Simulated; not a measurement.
Abstraction of H: C2H4Si + SiH2(SH) → C2H3Si + SiH3(SH)

Species: C2H4Si (ethynylsilane) `C#C[SiH3]`, singlet; SiH2(SH), doublet; C2H3Si `C#C[SiH2]`, doublet; SiH3(SH) (sulfanylsilane), singlet. A radical takes H: the energy is the difference in strength between two Si–H bonds in different surroundings.

Shapes, held fixed at every level: PBE0-D4/def2-TZVP. Flexible molecules stand in one conformer, not always the lowest. Programs: an electronic-structure code. The zero-point and thermal change to 298 K, harmonic and unscaled (PBE0-D4/def2-TZVP), is -0.6 kJ/mol.

| level | kind | ΔH(298 K) (kJ/mol) | less CCSD(T)/CBS estimate | core time (sum over the molecules) |
| --- | --- | --- | --- | --- |
| HF/def2-TZVPP | Hartree–Fock | +0.4 | -4.6 | – |
| PBE-D4/def2-TZVPP | GGA | +3.2 | -1.8 | 12 s |
| r2SCAN-D4/def2-TZVPP | meta-GGA | +1.4 | -3.6 | 23 s |
| BHLYP-D4/def2-TZVPP | global hybrid | +3.7 | -1.3 | 14 s |
| wB97M-V/def2-TZVPP | range-separated hybrid | +4.0 | -1.0 | 47 s |
| wB97X-V/def2-TZVPP | range-separated hybrid | +4.5 | -0.5 | 36 s |
| MP2/def2-SVP | perturbation theory | +20.0 | +15.0 | – |
| CCSD(T)/CBS estimate | coupled cluster or CI | +5.0 | 0.0 | 3 min |

The highest level, CCSD(T)/CBS estimate, gives ΔH(298 K) = +5.0 kJ/mol; the levels span +0.4 to +20.0. The column of differences is taken from that level and isn't an error. No measured value is set beside it here. Spin contamination: C2H3Si (⟨S²⟩ up to 0.85). Open shells run unrestricted unless RO is named. The CBS estimate extrapolates MP2 from def2-TZVPP and def2-QZVPP and adds CCSD(T) − MP2 in the triple-zeta set, cores frozen. Core time is wall time times threads, on shared x86 and Arm servers, and rough.

Time and hardware: 32 of the runs behind this (inputs of 5 to 7 atoms) needed 0.45 to 50 s of wall time each (median 3 s), on 2 threads (processor not recorded). For example: CCSD(T)/def2-SVP single point (4 runs), 0.45 to 2 s each; BHLYP-D4/def2-TZVPP single point (4 runs), 0.95 to 2.8 s each; wB97M-V/def2-TZVPP single point (4 runs), 3.2 to 9.5 s each; PBE0-D4/def2-TZVP vibrational analysis (4 runs), 19 to 50 s each. Each time covers all that its run computed. The program was a development build.
